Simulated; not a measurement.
System: bcc Fe. Method: PBEsol (PAW).

Run with plane-wave cutoff 500 eV, 18×18×1 k mesh (along the axes of the cell as run), Fermi–Dirac smearing 0.1 eV, scalar-relativistic PAW data made under PBE.

### Question
Estimate the surface energy of the (111) face and work function of the (111) face that the calculation returns.

### Answer

- surface energy of the (111) face = 3.25 J/m²
- work function of the (111) face = 4.10 eV

The slab of 18 atoms is relaxed and unreconstructed.

Static lattice: no zero-point or thermal effects.
